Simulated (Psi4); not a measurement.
# wB97X/cc-pVTZ run of N2H4 (hydrazine)

What is the energy change on altering one bond length of N2H4 (hydrazine) at wB97X/cc-pVTZ? 

The results are computed with Psi4 1.11.

## 1. Starting point

N2H4 has 6 atoms, charge 0, and is taken as a singlet. SMILES: `NN`. Geometry: relaxed at PBE0-D4/def2-TZVP. This is one conformer, not always the lowest.

Bond lengths: N1–N2 1.415 Å, N1–H3 1.014 Å, N1–H4 1.011 Å, N2–H5 1.014 Å, N2–H6 1.011 Å. Angles: N1–N2–H5 112.7°, N1–N2–H6 108.2°, N2–N1–H3 112.7°, N2–N1–H4 108.2°, H5–N2–H6 108.3°, H3–N1–H4 108.3°.

## 2. A single-point energy at wB97X/cc-pVTZ

File h4n2.inp:

```
memory 1.6 GB

molecule {
  0 1
  N     -0.135100    -0.701700     0.195900
  N      0.447300     0.583800     0.089900
  H     -1.076200    -0.737600    -0.180500
  H      0.438700    -1.352200    -0.322700
  H      0.103900     1.104700    -0.709700
  H      0.221500     1.102900     0.927100
  units angstrom
  symmetry c1
  no_reorient
  no_com
}

set puream true
set e_convergence 1e-09
set d_convergence 1e-08
set scf_type pk
set dft_radial_points 99
set dft_spherical_points 590

e, wfn = energy('wb97x/cc-pVTZ', return_wfn=True)
print_variables()
```

On the command line:

```sh
$ psi4 -i h4n2.inp -o h4n2.out -n 1
```

h4n2.out:

```text
[...]
  Running in c1 symmetry.
[...]
  Nuclear repulsion =   41.833711016275608
[...]
  Multiplicity = 1
[...]
  Nalpha       = 9
  Nbeta        = 9
[...]
    Number of basis functions: 116
[...]
   @RKS iter   1:  -111.71902504142194   -3.54573e-01   5.25608e-03 DIIS/ADIIS
[...]
   @RKS iter  10:  -111.88089267487639   -2.72280e-11   9.42059e-09 DIIS
[...]
    Orbital Energies [Eh]
    ---------------------
    Doubly Occupied:
       1A    -14.393663     2A    -14.393558     3A     -1.075952
       4A     -0.867029     5A     -0.611613     6A     -0.598632
       7A     -0.559007     8A     -0.355451     9A     -0.352314
[...]
  @RKS Final Energy:  -111.88089267487639
   => Energetics <=
    Nuclear Repulsion Energy =             41.8337110162756076
    One-Electron Energy =                -233.9973459160341065
    Two-Electron Energy =                  90.8938688079566361
    DFT Exchange-Correlation Energy =     -10.6111265830745207
    Empirical Dispersion Energy =           0.0000000000000000
    VV10 Nonlocal Energy =                  0.0000000000000000
    Total Energy =                       -111.8808926748763923
[...]
 Multipole Moments:
 ------------------------------------------------------------------------------------
     Multipole            Electronic (a.u.)      Nuclear  (a.u.)        Total (a.u.)
 ------------------------------------------------------------------------------------
 L = 1.  Multiply by 2.5417464519 to convert [e a0] to [Debye]
 Dipole X            :         -4.0774500            3.5400240           -0.5374261
 Dipole Y            :          1.5399043           -1.3369812            0.2029231
 Dipole Z            :         -3.7325403            3.2405024           -0.4920379
 Magnitude           :                                                    0.7563768
[...]
```

It took 22 s on 1 thread of AMD EPYC 9B14 (Zen 4), shared host; peak memory 0.87 GiB.

## 3. The distorted shape, same level

File h4n2.xyz:

```xyz
6
H4N2
N     -0.307240    -0.506550     0.351480
N      0.275160     0.778950     0.245480
H     -1.248340    -0.542450    -0.024920
H      0.438700    -1.352200    -0.322700
H     -0.068240     1.299850    -0.554120
H      0.049360     1.298050     1.082680
```

File run.py:

```python
import psi4

psi4.set_memory('1600 MB')
psi4.set_num_threads(1)
psi4.core.set_output_file('output.dat', False)

with open('h4n2.xyz') as f:
    atoms = ''.join(f.readlines()[2:])
m = psi4.geometry('0 1\n' + atoms + 'symmetry c1\nno_reorient\nno_com')

psi4.set_options({
    'basis': 'cc-pVTZ',
    'puream': True,
    'e_convergence': 1e-09,
    'd_convergence': 1e-08,
    'scf_type': 'pk',
    'dft_radial_points': 99,
    'dft_spherical_points': 590,
})

e_tot, wfn = psi4.energy('WB97X', return_wfn=True)
psi4.oeprop(wfn, 'LOWDIN_CHARGES', 'MAYER_INDICES', 'QUADRUPOLE', title='WB97X')
print(f'total energy {e_tot:.8f} hartree = {e_tot * 27.211386:.5f} eV')
```

On the command line:

```sh
$ python run.py
```

output.dat:

```text
[...]
  Running in c1 symmetry.
[...]
  Nuclear repulsion =   40.716095706966804
[...]
  Multiplicity = 1
[...]
  Nalpha       = 9
  Nbeta        = 9
[...]
    Number of basis functions: 116
[...]
   @RKS iter   1:  -111.66264915218343   -4.43815e-01   5.30547e-03 DIIS/ADIIS
[...]
   @RKS iter  12:  -111.83799231245588   -4.87432e-12   2.82419e-09 DIIS
[...]
    Orbital Energies [Eh]
    ---------------------
    Doubly Occupied:
       1A    -14.418832     2A    -14.396730     3A     -1.069008
       4A     -0.846991     5A     -0.612026     6A     -0.588250
       7A     -0.522427     8A     -0.354382     9A     -0.347920
[...]
  @RKS Final Energy:  -111.83799231245588
   => Energetics <=
    Nuclear Repulsion Energy =             40.7160957069668044
    One-Electron Energy =                -231.8303746306829964
    Two-Electron Energy =                  89.8056181414932695
    DFT Exchange-Correlation Energy =     -10.5293315302329535
    Empirical Dispersion Energy =           0.0000000000000000
    VV10 Nonlocal Energy =                  0.0000000000000000
    Total Energy =                       -111.8379923124558815
[...]
 Multipole Moments:
 ------------------------------------------------------------------------------------
     Multipole            Electronic (a.u.)      Nuclear  (a.u.)        Total (a.u.)
 ------------------------------------------------------------------------------------
 L = 1.  Multiply by 2.5417464519 to convert [e a0] to [Debye]
 Dipole X            :          1.4577172           -1.9900328           -0.5323155
 Dipole Y            :         -4.6740557            4.9322797            0.2582240
 Dipole Z            :         -8.7179276            8.2385634           -0.4793642
 Magnitude           :                                                    0.7614653
 L = 2.  Multiply by 1.3450342976 to convert [e a0^2] to [Debye ang]
 Quadrupole XX       :        -20.6389597           10.5298905          -10.1090692
 Quadrupole XY       :        -10.5016561            9.4601079           -1.0415482
[...]
```

Standard output:

```text
total energy -111.83799231 hartree = -3043.26678 eV
```

It took 24 s on 1 thread of AMD EPYC 9B14 (Zen 4), shared host; peak memory 0.87 GiB.

## 4. Outcome

Level: wB97X/cc-pVTZ.

```
                                                         quantity          value
                                        first shape: total energy  -111.88089 Eh
                                       first shape: dipole moment         1.92 D
                                         first shape: HOMO energy       -9.59 eV
                                         first shape: LUMO energy        3.37 eV
                                       first shape: HOMO–LUMO gap       12.96 eV
                                    distorted shape: total energy  -111.83799 Eh
                                   distorted shape: dipole moment         1.94 D
                                     distorted shape: HOMO energy       -9.47 eV
                                     distorted shape: LUMO energy        2.69 eV
                                   distorted shape: HOMO–LUMO gap       12.16 eV
energy change with the N1–H4 bond stretched from 1.011 to 1.314 Å       1.167 eV
```

What this shows: With the N1–H4 bond stretched from 1.011 to 1.314 Å the energy rises by 1.17 eV (113 kJ/mol). The first shape isn't relaxed at this level, so the change isn't measured from a minimum.
